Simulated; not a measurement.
in.yaml

```yaml
crystal:
  periodic: [false, false, false]
  atoms:
    - {symbol: W, position_ang: [0.000000, 0.000000, 1.458467]}
    - {symbol: N, position_ang: [0.000000, 0.000000, -0.225333]}
    - {symbol: H, position_ang: [0.000000, 0.000000, -1.233133]}
basis:
  gaussian: {orbitals: def2-SVP}
magnetization: {spin_polarized: false, initial_magnetization: 2}
correlation: {method: ccsd_t, electrons: outside_noble_gas}
```

```sh
$ dft run in.yaml --threads 1 --pin off --events-out ev --progress --plain --max-ram 2393MiB
```

(1) Roughly how long does this take on 1 thread of Arm Neoverse V2, shared host, and how much host memory?

```
512 factors; integrals over basis functions are off by at most 9.6e-4 eV
mean field evaluation 1: about -3296.4305 eV, gradient 3.9e1 eV
mean field evaluation 2: about -3296.4371 eV, gradient 3.9e1 eV
mean field evaluation 4: about -3299.9233 eV, gradient 3.0e0 eV
mean field evaluation 8: about -3299.9707 eV, gradient 7.9e-2 eV
mean field evaluation 16: about -3298.0216 eV, gradient 3.1e-1 eV
mean field evaluation 32: about -3298.5066 eV, gradient 6.1e-2 eV
mean field evaluation 64: about -3298.7856 eV, gradient 1.3e0 eV
mean field evaluation 96: about -3299.9704 eV, gradient 2.4e-1 eV
mean field evaluation 128: about -3298.4463 eV, gradient 6.7e-4 eV
mean field evaluation 160: about -3297.2947 eV, gradient 2.0e1 eV
...
cycle   3  -8.93013874 eV  change    1.8e-3 eV  update   2.1e-3
cycle   4  -8.93204031 eV  change   -1.9e-3 eV  update   9.2e-4
cycle   5  -8.93235253 eV  change   -3.1e-4 eV  update   6.7e-4
cycle   6  -8.93315123 eV  change   -8.0e-4 eV  update   4.4e-4
cycle   7  -8.93291028 eV  change    2.4e-4 eV  update   3.1e-4
cycle   8  -8.93270423 eV  change    2.1e-4 eV  update   1.5e-4
cycle   9  -8.93262872 eV  change    7.6e-5 eV  update   5.3e-5
cycle  10  -8.93266867 eV  change   -4.0e-5 eV  update   2.1e-5
cycle  11  -8.93268977 eV  change   -2.1e-5 eV  update   9.1e-6
cycle  12  -8.93268908 eV  change    6.9e-7 eV  update   4.4e-6
perturbative correction -0.52843763 eV, -0.0194197247 hartree
Total energy: -3309.43197550 eV, -121.6193818859 hartree
```

## Answers

(1) 11 s wall and 0.15 GiB.
